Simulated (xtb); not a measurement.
This singlet is an excited state, 1.87 eV above the relaxed triplet at the level frozen-core CCSD(T)/cc-pV5Z.

A geometry relaxed with GFN2-xTB (xtb), charge 0, multiplicity 1:

```xyz
2

N      0.5121     0.0000     0.0000
H     -0.5121     0.0000     0.0000
```

Problem. Write the SMILES of this molecule.

Solution. `[NH]`
